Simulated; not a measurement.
Spin states of BeH ([BeH]). Each multiplicity (2, 4) was relaxed separately, from its own frozen-core CCSD(T)/cc-pVTZ geometry; that of the doublet:

```xyz
2

Be     0.4731     0.0896    -0.4648
H     -0.4731    -0.0896     0.4648
```

Charge 0. Energies are electronic, without zero-point terms. Only these multiplicities were tried. The multiplicity alone is fixed; the spatial state is the one that the search reached.

Results with full CI/cc-pVTZ (unrestricted):

```tsv
state	ΔE (kcal/mol)	<S²> of the reference	point group	bonding	Hessian
doublet	0.0	0.75	C∞v	same bonds	minimum
quartet	112.8	3.75	C∞v	separated Be + H (closest contact Be···H 4.2 Å), [Be].[H]	shallow minimum of a very loose contact (lowest mode 51 cm⁻¹)
```

- doublet: Bonds (Å): Be1–H2 1.339.
- quartet: Shortest distance (Å): Be1···H2 4.15.

Full CI is exact only within this basis, and gives the lowest state of the symmetry of its starting determinant.
quartet: Which piece holds the spin is not read from the run.
quartet: Distances between the pieces and their soft modes are only loosely converged.
